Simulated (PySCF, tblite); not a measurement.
Compound: C3H5F.
Numbering: `[F:1][CH:2]1[CH2:3][CH2:4]1` (hydrogens: H5 on C2; H6, H7 on C3; H8, H9 on C4)

Structure optimised with GFN2-xTB, isolated species.

Task: List the bond lengths, angles and torsions at this level.

Result: 
| bond | length (Å) |
| --- | --- |
| F1–C2 | 1.365 |
| C2–C3, C2–C4 | 1.491 |
| C3–C4 | 1.504 |
| C2–H5 | 1.083 |
| C3–H6, C4–H8 | 1.079 |
| C3–H7, C4–H9 | 1.079 |

Bonds in one row agree within 0.01 Å and their mean is given. A selection of angles:
| angle | degrees |
| --- | --- |
| F1–C2–C3 | 117.9 |
| F1–C2–H5 | 109.8 |
| C3–C2–C4 | 60.6 |
| C3–C2–H5 | 121.7 |
| C2–C3–C4 | 59.7 |
| C2–C3–H6 | 118.2 |
| C2–C3–H7 | 117.2 |
| C4–C3–H6 | 119.2 |
| C4–C3–H7 | 117.6 |
| H6–C3–H7 | 114.3 |

Torsions: F1–C2–C3–C4 108° (anticlinal); F1–C2–C4–C3 -108° (anticlinal).

The 3-membered ring C2–C3–C4 has internal angles of 59.7° to 60.6°.

Point group: Cs (tolerance 0.08 Å). Its GFN2-xTB frequencies are all real (lowest 383 cm⁻¹).

These are computed values.

One of the runs behind this, the B3LYP/pcJ-1 indirect spin-spin coupling run (9 atoms in its input), needed 18 s of wall time on one thread (processor not recorded).
